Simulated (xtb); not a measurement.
xtb input:

```bash
xtb mol.xyz --gfn 2 --sp --chrg 0 --uhf 1
```
mol.xyz:
```
8

C      1.32056975     0.24404560     0.00357452
C      0.02503662     0.39748417    -0.00625528
H      1.77580417    -0.75008802     0.02216143
H      2.00843188     1.08316633    -0.00602326
C     -1.20712725    -0.39301893    -0.00053230
H     -0.98200093    -1.46922903     0.01806834
H     -1.82155905    -0.16328037     0.87335447
H     -1.81155081    -0.19163398    -0.88828261
```

Question: What final total energy does it print?

Answer: -8.83927 Eh (GFN2-xTB).
